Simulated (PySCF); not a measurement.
# EPR parameters of C4H10N

Compound: C4H10N (doublet state).
Z-matrix (Å and degrees, GFN2-xTB geometry), rows numbered from 1:
```
C 
N   1  1.3882
C   2  1.4467  1  119.19
C   3  1.5344  2  112.14  1    73.19
C   3  1.5268  2  108.93  1  -163.66
H   1  1.0747  2  115.98  3    40.59
H   1  1.0736  2  116.05  3  -173.67
H   2  1.0125  1  113.46  3   136.80
H   3  1.0962  2  106.66  1   -45.73
H   4  1.0868  3  110.54  2  -175.87
H   4  1.0888  3  110.35  2    63.95
H   4  1.0877  3  109.78  2   -55.69
H   5  1.0885  3  110.33  2   -64.46
H   5  1.0865  3  110.28  2   175.64
H   5  1.0871  3  110.24  2    55.46
```

The hyperfine couplings belong to this conformer and change with its torsions.

Identity: `[CH2]NC(C)C` [radical].

Computed with UKS B3LYP, pcH-1 on C H N, non-relativistic, mean-field spin-orbit, GIAO in PySCF. One conformer (not necessarily the lowest) at the GFN2-xTB geometry, without solvent, vibrations or thermal averaging. A GFN2-xTB geometry isn't a minimum of the functional, and hyperfine couplings can be far from their values at a DFT geometry. No stability test was run, so a lower SCF solution isn't excluded.

* g1, g2, g3: 2.00215, 2.00280, 2.00354
* g_iso: 2.00283
* Form of g: rhombic: the two nearest values differ by 46 % of g3 − g1
* ⟨S²⟩: 0.7533 (exact 0.7500)
* α and β electrons: 21, 20
* HOMO–LUMO gap, α and β orbitals: 5.07, 6.96 eV

Isotropic coupling and dipolar principal values T1 to T3, in MHz:

```tsv
atom	isotope	a_iso	T1	T2	T3	Mulliken spin population
C1	13C	119.6	-65.9	-65.4	131.3	0.85
N2	14N	17.5	-14.1	-13.8	27.9	0.19
C3	13C	4.0	-2.3	-1.3	3.6	-0.01
C4	13C	3.5	-2.7	-1.3	4.0	0.02
C5	13C	6.2	-0.7	-0.6	1.3	0.00
H6	1H	-26.1	-31.0	-0.8	31.8	-0.03
H7	1H	-30.2	-31.1	-1.1	32.1	-0.03
H8	1H	0.9	-15.3	-6.5	21.8	0.00
H9	1H	3.9	-4.0	-3.1	7.1	0.00
H10	1H	0.5	-2.1	-1.0	3.1	0.00
H11	1H	-0.1	-2.1	-1.5	3.7	0.00
H12	1H	-2.1	-4.9	-2.2	7.1	0.00
H13	1H	-0.5	-1.9	-1.6	3.5	0.00
H14	1H	-0.6	-1.2	-1.0	2.2	0.00
H15	1H	-0.3	-2.4	-1.8	4.2	0.00
```

The Mulliken spin populations are largest on C1 (+0.85) and N2 (+0.19). The angles at C1 add up to 350.4°, so it is slightly pyramidal.

Axes: g2 points within 15° of the C1–N2 bond.

Under fast tumbling the dipolar parts average out, and these isotropic splittings remain: 1 × 1H (H7, I = 1/2, 2 lines) with 1.08 mT, 1 × 1H (H6, I = 1/2, 2 lines) with 0.93 mT, 1 × 14N (N2, I = 1, 3 lines) with 0.62 mT, 1 × 1H (H9, I = 1/2, 2 lines) with 0.14 mT and 1 × 1H (H8, I = 1/2, 2 lines) with 0.03 mT.

H6 and H7 aren't averaged: C1 is flat or nearly so (angle sum 350°), and its turn about the short C1–N2 bond (1.39 Å) is taken as slow.

The 13C coupling of C1 (119.6 MHz) shows only in satellite lines or after enrichment, since that isotope makes up about 1.07 % of natural carbon.

On one thread of an Arm Neoverse V1, no GPU, on a shared host, this took 46 s of wall time (with the writing of density and orbital grids) and 0.81 GiB of memory at its peak.
